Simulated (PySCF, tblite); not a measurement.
# C₂H₃F₃O: deprotonation, part 2 of 4

tblite 0.8.0 and PySCF 2.14.0. Atoms count from 0. The steps go on from the part before.

## Step 9: Single point (C2H2F3O−): PBE0-D3(BJ)/ma-def2-TZVP

Geometry: PBE0-D3(BJ)/def2-SVP.

The job: settings as JSON, then the geometry in Å.

```
{"job": {"kind": "sp", "xc": "PBE0", "basis": "ma-def2-TZVP", "d3": "d3bj", "grid": 2}, "charge": -1, "multiplicity": 1}
O     -1.722148    -0.130503    -0.272648
C     -0.521022    -0.508065    -0.555394
C      0.574887     0.082160     0.345645
F      0.409224    -0.219511     1.650314
F      1.826095    -0.356796     0.027478
F      0.644345     1.428619     0.289115
H     -0.082328    -0.256414    -1.602859
H     -0.254738    -1.637526    -0.488145
```

What it wrote:

```text
coarse grid: 7760 points
cycle   1  E = -451.6373131802  dE =  9.339e-01  |g| = 1.259e+00  |ddm| = 2.084e+00
cycle   2  E = -447.0314237664  dE =  4.606e+00  |g| = 3.235e+00  |ddm| = 4.397e+01
cycle   3  E = -451.7004196438  dE = -4.669e+00  |g| = 1.054e+00  |ddm| = 4.397e+01
cycle   4  E = -451.9015990794  dE = -2.012e-01  |g| = 3.136e-01  |ddm| = 6.420e-01
cycle   5  E = -451.9289486643  dE = -2.735e-02  |g| = 8.282e-02  |ddm| = 7.447e-01
cycle   6  E = -451.9296361559  dE = -6.875e-04  |g| = 4.671e-02  |ddm| = 1.251e-01
cycle   7  E = -451.9299509664  dE = -3.148e-04  |g| = 1.229e-02  |ddm| = 4.398e-02
cycle   8  E = -451.9299742709  dE = -2.330e-05  |g| = 2.748e-03  |ddm| = 8.927e-03
cycle   9  E = -451.9299757153  dE = -1.444e-06  |g| = 7.835e-04  |ddm| = 3.533e-03
final grid: 79184 points
cycle  10  E = -451.9381355353  dE = -6.710e-05  |g| = 9.410e-03  |ddm| = 5.931e-02
cycle  11  E = -451.9381038163  dE =  3.172e-05  |g| = 1.641e-02  |ddm| = 2.458e-02
cycle  12  E = -451.9381500708  dE = -4.625e-05  |g| = 1.310e-03  |ddm| = 1.902e-02
cycle  13  E = -451.9381503922  dE = -3.214e-07  |g| = 4.738e-04  |ddm| = 2.843e-03
cycle  14  E = -451.9381504301  dE = -3.783e-08  |g| = 9.511e-05  |ddm| = 5.192e-04
cycle  15  E = -451.9381504314  dE = -1.372e-09  |g| = 2.473e-05  |ddm| = 9.314e-05
converged SCF energy = -451.9381504314
```

It took 16 s on 1 thread of Arm Neoverse N1, shared host; peak memory 0.65 GiB.

## Step 10: Single point (C₂H₃F₃O): PBE0-D3(BJ)/ma-def2-TZVP in ethanol

Geometry: PBE0-D3(BJ)/def2-SVP.

The job: settings as JSON, then the geometry in Å.

```
{"job": {"kind": "sp", "xc": "PBE0", "basis": "ma-def2-TZVP", "d3": "d3bj", "grid": 2, "solvent": "ethanol"}, "charge": 0, "multiplicity": 1}
O     -0.222043     1.164775     1.086124
C      0.559734     0.328986     0.302256
C     -0.272669    -0.703840    -0.427461
F     -1.206503    -0.095934    -1.178830
F      0.489757    -1.438740    -1.238105
F     -0.906235    -1.526226     0.403233
H     -0.834145     1.633325     0.507123
H      1.260758    -0.206486     0.958988
H      1.156584     0.860929    -0.463822
```

What it wrote:

```text
final grid: 84552 points
cycle   1  E = -452.5361451013  dE = -7.687e-04  |g| = 2.325e-02  |ddm| = 2.506e-01
cycle   2  E = -452.5360871985  dE =  5.790e-05  |g| = 3.194e-02  |ddm| = 3.327e-02
cycle   3  E = -452.5362487461  dE = -1.615e-04  |g| = 2.540e-03  |ddm| = 1.880e-02
cycle   4  E = -452.5362498393  dE = -1.093e-06  |g| = 5.555e-04  |ddm| = 2.829e-03
cycle   5  E = -452.5362498857  dE = -4.635e-08  |g| = 3.827e-04  |ddm| = 9.529e-04
cycle   6  E = -452.5362499075  dE = -2.185e-08  |g| = 6.223e-05  |ddm| = 2.078e-04
cycle   7  E = -452.5362499081  dE = -5.733e-10  |g| = 1.879e-05  |ddm| = 4.951e-05
converged SCF energy = -452.5362499081
```

Wall time 16 s (1 thread of Arm Neoverse N1, shared host); peak memory 0.72 GiB.

## Step 11: Single point (C₂H₂F₃O−): PBE0-D3(BJ)/ma-def2-TZVP in ethanol

Geometry: PBE0-D3(BJ)/def2-SVP.

The job: settings as JSON, then the geometry in Å.

```
{"job": {"kind": "sp", "xc": "PBE0", "basis": "ma-def2-TZVP", "d3": "d3bj", "grid": 2, "solvent": "ethanol"}, "charge": -1, "multiplicity": 1}
O     -1.722148    -0.130503    -0.272648
C     -0.521022    -0.508065    -0.555394
C      0.574887     0.082160     0.345645
F      0.409224    -0.219511     1.650314
F      1.826095    -0.356796     0.027478
F      0.644345     1.428619     0.289115
H     -0.082328    -0.256414    -1.602859
H     -0.254738    -1.637526    -0.488145
```

What it wrote:

```text
final grid: 79184 points
cycle   1  E = -452.0333642336  dE = -2.338e-03  |g| = 6.575e-02  |ddm| = 7.802e-01
cycle   2  E = -452.0317321253  dE =  1.632e-03  |g| = 1.194e-01  |ddm| = 1.496e-01
cycle   3  E = -452.0343004548  dE = -2.568e-03  |g| = 5.661e-03  |ddm| = 9.159e-02
cycle   4  E = -452.0343067860  dE = -6.331e-06  |g| = 3.473e-03  |ddm| = 1.336e-02
cycle   5  E = -452.0343092068  dE = -2.421e-06  |g| = 8.740e-04  |ddm| = 5.230e-03
cycle   6  E = -452.0343093516  dE = -1.448e-07  |g| = 3.563e-04  |ddm| = 2.169e-03
cycle   7  E = -452.0343093726  dE = -2.097e-08  |g| = 5.806e-05  |ddm| = 4.545e-04
cycle   8  E = -452.0343093734  dE = -8.182e-10  |g| = 2.528e-05  |ddm| = 9.047e-05
converged SCF energy = -452.0343093734
```

It took 15 s on 1 thread of Arm Neoverse N1, shared host; peak memory 0.7 GiB.

## Step 12: Deprotonation: PBE0-D3(BJ)/ma-def2-TZVP

This step combines the energies above: geometries from PBE0-D3(BJ)/def2-SVP, zero-point and thermal terms from GFN2-xTB.

The job: settings as JSON, then the geometry in Å.

```
{"job": {"kind": "ac", "geom": {"xc": "PBE0", "basis": "def2-SVP", "d3": "d3bj", "grid": 1}, "level": {"xc": "PBE0", "basis": "ma-def2-TZVP", "d3": "d3bj", "solvents": ["ethanol"]}}, "charge": 0, "multiplicity": 1}
O     -0.222043     1.164775     1.086124
C      0.559734     0.328986     0.302256
C     -0.272669    -0.703840    -0.427461
F     -1.206503    -0.095934    -1.178830
F      0.489757    -1.438740    -1.238105
F     -0.906235    -1.526226     0.403233
H     -0.834145     1.633325     0.507123
H      1.260758    -0.206486     0.958988
H      1.156584     0.860929    -0.463822
```

Output (the driver's rows laid out field by field):

```text
deprotonation site by site, PBE0-D3(BJ)/ma-def2-TZVP // PBE0-D3(BJ)/def2-SVP

row 1
  formula                 C2H2F3O
  charge                  -1
  multiplicity            1
  smiles                  [O-]CC(F)(F)F
  kept                    yes
  pieces                  1
  point_group             Cs
  atom                    0
  element                 O
  electronic              1548.02
  enthalpy                1514.7
  free_energy             1482.88
  solution                ethanol 1252.7
  share_gas               1.0
  share_solution          ethanol 1.0
```

Wall time 2.1 min (1 thread of Arm Neoverse N1, shared host); peak memory 0.7 GiB.

Energy needed to remove a proton (kJ/mol, gas phase, 298 K for the thermal columns):

```tsv
site	product	electronic	enthalpy	free energy
O0	[O-]CC(F)(F)F	1548.0	1514.7	1482.9
```

Free energies in a continuum (kJ/mol, same sign; the bare proton is left unsolvated, so these are no solution acidities or basicities): ethanol: O0 1252.7.

## Step 13: Single point (C2H3F3O): PBE0-D3(BJ)/6-311++G(2d,2p)

Geometry: PBE0-D3(BJ)/def2-SVP.

The job, as its differences from that of step 12:

```diff
@@ -1,2 +1,2 @@
-{"job": {"kind": "ac", "geom": {"xc": "PBE0", "basis": "def2-SVP", "d3": "d3bj", "grid": 1}, "level": {"xc": "PBE0", "basis": "ma-def2-TZVP", "d3": "d3bj", "solvents": ["ethanol"]}}, "charge": 0, "multiplicity": 1}
+{"job": {"kind": "sp", "xc": "PBE0", "basis": "6-311++G(2d,2p)", "d3": "d3bj", "grid": 2}, "charge": 0, "multiplicity": 1}
 O     -0.222043     1.164775     1.086124
```

What it wrote:

```text
coarse grid: 8376 points
cycle   1  E = -452.2910241237  dE =  9.977e-01  |g| = 1.019e+00  |ddm| = 2.368e+00
cycle   2  E = -452.0704259453  dE =  2.206e-01  |g| = 1.577e+00  |ddm| = 1.599e+00
cycle   3  E = -452.4611282246  dE = -3.907e-01  |g| = 6.520e-02  |ddm| = 1.031e+00
cycle   4  E = -452.4615495743  dE = -4.213e-04  |g| = 4.673e-02  |ddm| = 6.374e-02
cycle   5  E = -452.4619099738  dE = -3.604e-04  |g| = 9.143e-03  |ddm| = 2.857e-02
cycle   6  E = -452.4619213954  dE = -1.142e-05  |g| = 2.757e-03  |ddm| = 7.335e-03
cycle   7  E = -452.4619228273  dE = -1.432e-06  |g| = 3.598e-04  |ddm| = 1.940e-03
final grid: 84552 points
cycle   8  E = -452.4809190619  dE = -5.613e-05  |g| = 7.195e-03  |ddm| = 3.338e-02
cycle   9  E = -452.4809108703  dE =  8.192e-06  |g| = 9.925e-03  |ddm| = 9.446e-03
cycle  10  E = -452.4809280164  dE = -1.715e-05  |g| = 8.250e-04  |ddm| = 5.950e-03
cycle  11  E = -452.4809281206  dE = -1.042e-07  |g| = 2.874e-04  |ddm| = 7.231e-04
cycle  12  E = -452.4809281372  dE = -1.664e-08  |g| = 6.051e-05  |ddm| = 2.149e-04
cycle  13  E = -452.4809281377  dE = -4.707e-10  |g| = 2.266e-05  |ddm| = 3.965e-05
converged SCF energy = -452.4809281377
```

It took 12 s on 1 thread of Arm Neoverse N1, shared host; peak memory 0.63 GiB.

## Step 14: Single point (C₂H₂F₃O−): PBE0-D3(BJ)/6-311++G(2d,2p)

Geometry: PBE0-D3(BJ)/def2-SVP.

The job: settings as JSON, then the geometry in Å.

```
{"job": {"kind": "sp", "xc": "PBE0", "basis": "6-311++G(2d,2p)", "d3": "d3bj", "grid": 2}, "charge": -1, "multiplicity": 1}
O     -1.722148    -0.130503    -0.272648
C     -0.521022    -0.508065    -0.555394
C      0.574887     0.082160     0.345645
F      0.409224    -0.219511     1.650314
F      1.826095    -0.356796     0.027478
F      0.644345     1.428619     0.289115
H     -0.082328    -0.256414    -1.602859
H     -0.254738    -1.637526    -0.488145
```

What it wrote:

```text
coarse grid: 7760 points
cycle   1  E = -451.5786929609  dE =  9.380e-01  |g| = 1.247e+00  |ddm| = 2.332e+00
cycle   2  E = -447.1977825138  dE =  4.381e+00  |g| = 3.211e+00  |ddm| = 1.820e+02
cycle   3  E = -451.6562945588  dE = -4.459e+00  |g| = 1.013e+00  |ddm| = 1.820e+02
cycle   4  E = -451.8446672345  dE = -1.884e-01  |g| = 2.900e-01  |ddm| = 6.087e-01
cycle   5  E = -451.8680519210  dE = -2.338e-02  |g| = 8.095e-02  |ddm| = 8.617e-01
cycle   6  E = -451.8687662598  dE = -7.143e-04  |g| = 4.085e-02  |ddm| = 1.299e-01
cycle   7  E = -451.8690080796  dE = -2.418e-04  |g| = 1.246e-02  |ddm| = 4.572e-02
cycle   8  E = -451.8690319326  dE = -2.385e-05  |g| = 2.766e-03  |ddm| = 8.283e-03
cycle   9  E = -451.8690333972  dE = -1.465e-06  |g| = 8.464e-04  |ddm| = 3.556e-03
final grid: 79184 points
cycle  10  E = -451.8902486974  dE = -4.649e-05  |g| = 9.834e-03  |ddm| = 4.096e-02
cycle  11  E = -451.8902127876  dE =  3.591e-05  |g| = 1.724e-02  |ddm| = 3.264e-02
cycle  12  E = -451.8902643704  dE = -5.158e-05  |g| = 1.323e-03  |ddm| = 2.560e-02
cycle  13  E = -451.8902646968  dE = -3.264e-07  |g| = 5.043e-04  |ddm| = 3.401e-03
cycle  14  E = -451.8902647398  dE = -4.296e-08  |g| = 8.832e-05  |ddm| = 6.181e-04
cycle  15  E = -451.8902647409  dE = -1.191e-09  |g| = 2.483e-05  |ddm| = 1.017e-04
converged SCF energy = -451.8902647409
```

It took 11 s on 1 thread of Arm Neoverse N1, shared host; peak memory 0.59 GiB.

## Step 15: Deprotonation: PBE0-D3(BJ)/6-311++G(2d,2p)

This step combines the energies above: geometries from PBE0-D3(BJ)/def2-SVP, zero-point and thermal terms from GFN2-xTB.

The job: settings as JSON, then the geometry in Å.

```
{"job": {"kind": "ac", "geom": {"xc": "PBE0", "basis": "def2-SVP", "d3": "d3bj", "grid": 1}, "level": {"xc": "PBE0", "basis": "6-311++G(2d,2p)", "d3": "d3bj"}}, "charge": 0, "multiplicity": 1}
O     -0.222043     1.164775     1.086124
C      0.559734     0.328986     0.302256
C     -0.272669    -0.703840    -0.427461
F     -1.206503    -0.095934    -1.178830
F      0.489757    -1.438740    -1.238105
F     -0.906235    -1.526226     0.403233
H     -0.834145     1.633325     0.507123
H      1.260758    -0.206486     0.958988
H      1.156584     0.860929    -0.463822
```

Output (the driver's rows laid out field by field):

```text
deprotonation site by site, PBE0-D3(BJ)/6-311++G(2d,2p) // PBE0-D3(BJ)/def2-SVP

row 1
  formula                 C2H2F3O
  charge                  -1
  multiplicity            1
  smiles                  [O-]CC(F)(F)F
  kept                    yes
  pieces                  1
  point_group             Cs
  atom                    0
  element                 O
  electronic              1550.79
  enthalpy                1517.46
  free_energy             1485.65
  share_gas               1.0
```

Run time: 24 s. Hardware: 1 thread of Arm Neoverse N1, shared host; peak memory 0.59 GiB.

Energy needed to remove a proton (kJ/mol, gas phase, 298 K for the thermal columns):

```tsv
site	product	electronic	enthalpy	free energy
O0	[O-]CC(F)(F)F	1550.8	1517.5	1485.7
```

## Step 16: Single point (C₂H₃F₃O): BHandHLYP/ma-def2-TZVP

Geometry: PBE0-D3(BJ)/def2-SVP.

The job, as its differences from that of step 15:

```diff
@@ -1,2 +1,2 @@
-{"job": {"kind": "ac", "geom": {"xc": "PBE0", "basis": "def2-SVP", "d3": "d3bj", "grid": 1}, "level": {"xc": "PBE0", "basis": "6-311++G(2d,2p)", "d3": "d3bj"}}, "charge": 0, "multiplicity": 1}
+{"job": {"kind": "sp", "xc": "BHandHLYP", "basis": "ma-def2-TZVP", "grid": 2}, "charge": 0, "multiplicity": 1}
 O     -0.222043     1.164775     1.086124
```

What it wrote:

```text
coarse grid: 8376 points
cycle   1  E = -452.5945919196  dE =  1.058e+00  |g| = 1.052e+00  |ddm| = 2.087e+00
cycle   2  E = -452.5460538986  dE =  4.854e-02  |g| = 1.242e+00  |ddm| = 1.379e+00
cycle   3  E = -452.7802247095  dE = -2.342e-01  |g| = 4.918e-02  |ddm| = 7.517e-01
cycle   4  E = -452.7806048743  dE = -3.802e-04  |g| = 2.647e-02  |ddm| = 4.928e-02
cycle   5  E = -452.7807186360  dE = -1.138e-04  |g| = 7.794e-03  |ddm| = 1.925e-02
cycle   6  E = -452.7807281716  dE = -9.536e-06  |g| = 1.888e-03  |ddm| = 5.823e-03
final grid: 84552 points
cycle   7  E = -452.7819786061  dE = -3.036e-05  |g| = 2.439e-03  |ddm| = 3.070e-02
cycle   8  E = -452.7819788033  dE = -1.972e-07  |g| = 2.244e-03  |ddm| = 3.330e-03
cycle   9  E = -452.7819795812  dE = -7.779e-07  |g| = 3.217e-04  |ddm| = 1.261e-03
cycle  10  E = -452.7819795948  dE = -1.366e-08  |g| = 1.180e-04  |ddm| = 2.213e-04
cycle  11  E = -452.7819795976  dE = -2.708e-09  |g| = 1.858e-05  |ddm| = 1.024e-04
converged SCF energy = -452.7819795976
```

It took 15 s on 1 thread of Arm Neoverse N1, shared host; peak memory 0.67 GiB.

## Step 17: Single point (C2H2F3O−): BHandHLYP/ma-def2-TZVP

Geometry: PBE0-D3(BJ)/def2-SVP.

The job: settings as JSON, then the geometry in Å.

```
{"job": {"kind": "sp", "xc": "BHandHLYP", "basis": "ma-def2-TZVP", "grid": 2}, "charge": -1, "multiplicity": 1}
O     -1.722148    -0.130503    -0.272648
C     -0.521022    -0.508065    -0.555394
C      0.574887     0.082160     0.345645
F      0.409224    -0.219511     1.650314
F      1.826095    -0.356796     0.027478
F      0.644345     1.428619     0.289115
H     -0.082328    -0.256414    -1.602859
H     -0.254738    -1.637526    -0.488145
```

What it wrote:

```text
coarse grid: 7760 points
cycle   1  E = -451.8988354468  dE =  9.427e-01  |g| = 1.251e+00  |ddm| = 2.065e+00
cycle   2  E = -451.4253584401  dE =  4.735e-01  |g| = 1.992e+00  |ddm| = 6.269e+00
cycle   3  E = -452.1709264732  dE = -7.456e-01  |g| = 2.812e-01  |ddm| = 5.681e+00
cycle   4  E = -452.1836406619  dE = -1.271e-02  |g| = 9.828e-02  |ddm| = 3.600e-01
cycle   5  E = -452.1851173470  dE = -1.477e-03  |g| = 9.690e-03  |ddm| = 1.202e-01
cycle   6  E = -452.1851403315  dE = -2.298e-05  |g| = 3.959e-03  |ddm| = 2.998e-02
cycle   7  E = -452.1851437345  dE = -3.403e-06  |g| = 1.163e-03  |ddm| = 9.003e-03
final grid: 79184 points
cycle   8  E = -452.1883999901  dE = -2.788e-05  |g| = 3.214e-03  |ddm| = 3.681e-02
cycle   9  E = -452.1883999998  dE = -9.707e-09  |g| = 3.279e-03  |ddm| = 4.500e-03
cycle  10  E = -452.1884014917  dE = -1.492e-06  |g| = 2.255e-04  |ddm| = 1.619e-03
cycle  11  E = -452.1884015024  dE = -1.061e-08  |g| = 1.123e-04  |ddm| = 5.155e-04
cycle  12  E = -452.1884015047  dE = -2.347e-09  |g| = 2.277e-05  |ddm| = 1.350e-04
converged SCF energy = -452.1884015047
```

Run time: 13 s. Hardware: 1 thread of Arm Neoverse N1, shared host; peak memory 0.65 GiB.

## Step 18: Deprotonation: BHandHLYP/ma-def2-TZVP

This step combines the energies above: geometries from PBE0-D3(BJ)/def2-SVP, zero-point and thermal terms from GFN2-xTB.

The job: settings as JSON, then the geometry in Å.

```
{"job": {"kind": "ac", "geom": {"xc": "PBE0", "basis": "def2-SVP", "d3": "d3bj", "grid": 1}, "level": {"xc": "BHandHLYP", "basis": "ma-def2-TZVP"}}, "charge": 0, "multiplicity": 1}
O     -0.222043     1.164775     1.086124
C      0.559734     0.328986     0.302256
C     -0.272669    -0.703840    -0.427461
F     -1.206503    -0.095934    -1.178830
F      0.489757    -1.438740    -1.238105
F     -0.906235    -1.526226     0.403233
H     -0.834145     1.633325     0.507123
H      1.260758    -0.206486     0.958988
H      1.156584     0.860929    -0.463822
```

Output (the driver's rows laid out field by field):

```text
deprotonation site by site, BHandHLYP/ma-def2-TZVP // PBE0-D3(BJ)/def2-SVP

row 1
  formula                 C2H2F3O
  charge                  -1
  multiplicity            1
  smiles                  [O-]CC(F)(F)F
  kept                    yes
  pieces                  1
  point_group             Cs
  atom                    0
  element                 O
  electronic              1558.44
  enthalpy                1525.11
  free_energy             1493.3
  share_gas               1.0
```

It took 28 s on 1 thread of Arm Neoverse N1, shared host; peak memory 0.65 GiB.

Energy needed to remove a proton (kJ/mol, gas phase, 298 K for the thermal columns):

```tsv
site	product	electronic	enthalpy	free energy
O0	[O-]CC(F)(F)F	1558.4	1525.1	1493.3
```

## Step 19: Single point (C2H3F3O): B3LYP-D3(BJ)/ma-def2-TZVP

Geometry: PBE0-D3(BJ)/def2-SVP.

The job, as its differences from that of step 18:

```diff
@@ -1,2 +1,2 @@
-{"job": {"kind": "ac", "geom": {"xc": "PBE0", "basis": "def2-SVP", "d3": "d3bj", "grid": 1}, "level": {"xc": "BHandHLYP", "basis": "ma-def2-TZVP"}}, "charge": 0, "multiplicity": 1}
+{"job": {"kind": "sp", "xc": "B3LYP", "basis": "ma-def2-TZVP", "d3": "d3bj", "grid": 2}, "charge": 0, "multiplicity": 1}
 O     -0.222043     1.164775     1.086124
```

What it wrote:

```text
coarse grid: 8376 points
cycle   1  E = -452.7876984133  dE =  9.892e-01  |g| = 1.107e+00  |ddm| = 2.133e+00
cycle   2  E = -452.4533921902  dE =  3.343e-01  |g| = 1.843e+00  |ddm| = 2.057e+00
cycle   3  E = -452.9807864460  dE = -5.274e-01  |g| = 8.460e-02  |ddm| = 1.474e+00
cycle   4  E = -452.9814215001  dE = -6.351e-04  |g| = 6.602e-02  |ddm| = 8.766e-02
cycle   5  E = -452.9821183812  dE = -6.969e-04  |g| = 1.126e-02  |ddm| = 4.100e-02
cycle   6  E = -452.9821363684  dE = -1.799e-05  |g| = 3.622e-03  |ddm| = 1.089e-02
cycle   7  E = -452.9821389433  dE = -2.575e-06  |g| = 4.320e-04  |ddm| = 2.772e-03
final grid: 84552 points
cycle   8  E = -452.9843245694  dE = -7.115e-05  |g| = 4.916e-03  |ddm| = 5.055e-02
cycle   9  E = -452.9843211503  dE =  3.419e-06  |g| = 6.668e-03  |ddm| = 6.291e-03
cycle  10  E = -452.9843286283  dE = -7.478e-06  |g| = 5.907e-04  |ddm| = 3.568e-03
cycle  11  E = -452.9843286639  dE = -3.561e-08  |g| = 2.853e-04  |ddm| = 4.405e-04
cycle  12  E = -452.9843286795  dE = -1.563e-08  |g| = 4.282e-05  |ddm| = 2.010e-04
cycle  13  E = -452.9843286797  dE = -2.194e-10  |g| = 2.235e-05  |ddm| = 4.068e-05
converged SCF energy = -452.9843286797
```

Run time: 17 s. Hardware: 1 thread of Arm Neoverse N1, shared host; peak memory 0.67 GiB.

(Continued in part 3 of 4.)
